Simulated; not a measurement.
1T (CdI2-type) TaSe₂ (undistorted form, which takes a superstructure on cooling) was calculated with BLYP (plane waves, PAW).

Input file:

Input:
```yaml
crystal:
  lattice:
    - [3.6103340733, 0.0, 0.0]
    - [-1.8051670366, 3.1266410236, 0.0]
    - [0.0, 0.0, 9.9794983557]
  atoms:
    - { symbol: Ta, position: [0.0, 0.0, 0.0] }
    - { symbol: Se, position: [0.3333333333, 0.6666666667, 0.1634199679] }
    - { symbol: Se, position: [0.6666666667, 0.3333333333, 0.8365800321] }
basis:
  ecutwfc: 520
  ecutrho_ratio: 4
  xc_grid: 2
kpoints:
  mp_grid: { grid: [18, 18, 10] }
hamiltonian:
  xc: blyp
  dispersion: none
  pseudopotentials: { kind: paw }
scf:
  occupations: { method: fermi_dirac, width: 0.05 }
  convergence: { dr2_threshold: 0.0000000003 }
output:
  forces: true
  stress: true
  eigenvalues: true
```

From the output:

```
Crystal: 3 atoms, lattice volume = 112.651 Å³
Basis set: ecut = 520 eV, 3049 PW (Γ), exchange–correlation on 54×54×150 points (8 copies of the dense FFT grid, shifted against one another)
Bands: 27, of which v1, the nominal top of the filled ones, is band 23 counted from 1 (22 counted from 0)
Symmetry: 12 space group operations
Space group: P-3m1 (ITA 164), of the structure as read, at distance tolerance 4.8e-5 Å
k-points: 330 of 3240
Functional: x = b88, c = lyp
SCF iter   1: F=—  HF=-20918.922735 eV  |F-HF|=—  |Δ(HF+E_count)|=         —  Δρ=6.01e-3  dr2=7.08e-2
SCF iter   2: F=—  HF=-20918.917762 eV  |F-HF|=—  |Δ(HF+E_count)|=   4.97e-3  Δρ=4.00e-3  dr2=4.25e-2
  ...
SCF iter   8: F=—  HF=-20918.911290 eV  |F-HF|=—  |Δ(HF+E_count)|=   1.20e-8  Δρ=9.79e-7  dr2=8.27e-10
SCF iter   9: F=-20918.911290 eV  HF=-20918.911290 eV  |F-HF|=7.28e-11  |Δ(HF+E_count)|=   2.43e-9  Δρ=1.56e-7  dr2=1.65e-11
SCF 1 converged in 9 iterations: F = -20918.911290 eV  dr2 = 1.65e-11
SCF converged after 9 iterations
Free energy (F): -20918.911290 eV
Internal energy: -20918.895821 eV  (E = F + TS)
E sigma→0 (E₀):  -20918.903555 eV
Fermi energy:    5.288334 eV
--- Stress (GPa, compression-positive) ---
       -0.003063       0.000000      -0.000000
        0.000000      -0.003063       0.000000
       -0.000000       0.000000       0.019495
  P = ⅓ Tr σ = 0.0045 GPa (0.045 kbar)
```

The PAW data were made under PBE.

Note: the cell comes from a level without a dispersion term, which matters for the spacing of layers, chains or molecules. Its layers stand much further apart than in the real crystal, since BLYP without a dispersion term hardly binds them. The near-zero stress therefore doesn't show that the spacing is right.

Cost on a shared machine: very roughly 70 core-seconds.
